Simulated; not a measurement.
Compare A (`C#CCOCF`) with its isomer B (`COC1(F)C=C1`).

Program: an electronic-structure code. Geometries: PBE0-D4/def2-TZVP. ΔE: electronic, gas phase. CCSD(T)/CBS is the MP2 limit (def2-TZVPP, def2-QZVPP) plus CCSD(T) − MP2 in def2-TZVPP, frozen cores. DFT in def2-TZVPP. B3LYP here is the variant with VWN-RPA as its local correlation; programs differ in this. One conformer a species, not always the lowest.

(1) Which is lower in electronic energy at CCSD(T)/CBS, and by how much? (Estimate.)

(2) Give E(B) − E(A) in kJ/mol with r2SCAN-D4, B3LYP-D4, B2PLYP, PBE-D4, CCSD/def2-TZVPP, CCSD(T)/def2-TZVPP, PBE0-D4. (Best estimate.)

Largest T1 diagnostic: 0.012.

## Answers

(1) The calculation gave: A, by 56.1 kJ/mol.

(2) The program gave: r2SCAN-D4 36.8, B3LYP-D4 53.7, B2PLYP 60.0, PBE-D4 32.8, CCSD/def2-TZVPP 60.0, CCSD(T)/def2-TZVPP 59.1, PBE0-D4 30.6. None reverses the order clearly.

In def2-TZVPP, CCSD(T) changes the Hartree–Fock value by −10.6 kJ/mol (the triples alone add −0.9 kJ/mol) and MP2 changes it by −11.0 kJ/mol.

Wall-clock times of runs on species here (11 atoms): PBE-D4/def2-TZVPP single point (2 runs), 2.3 to 2.6 s each; CCSD(T)/def2-TZVPP single point (2 runs), 3.7 to 4.1 min each. They ran on 4 threads of Arm Neoverse V1 or Arm Neoverse V2. The hosts were shared with other jobs. The program was a development build.
